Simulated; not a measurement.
## CsCl-type TlCl

Level of theory: PBEsol (PAW).

Run with plane-wave cutoff 520 eV, 6×6×6 k mesh, scalar-relativistic PAW data made under PBE.

Cell: measured lattice: a = b = c = 3.842 Å, α = β = γ = 90.00°.

For CsCl-type TlCl, the elastic constant C11 comes out as 39.5 GPa, the elastic constant C12 comes out as 13.3 GPa and the elastic constant C44 is 6.37 GPa. The voigt–Reuss–Hill bulk modulus comes out as 22.1 GPa and the voigt–Reuss–Hill shear modulus (Hill average) comes out as 8.54 GPa. The Young modulus comes out as 22.7 GPa and the Poisson ratio comes out as 0.329.

Note: the cell isn't this level's own, so it is under some stress, which shifts stiffness and frequencies.

Elastic constants are with the ions relaxed.

Spin–orbit coupling is not included; it can shift volumes and moduli of such heavy elements.

Computing time: very roughly 22 core-seconds.
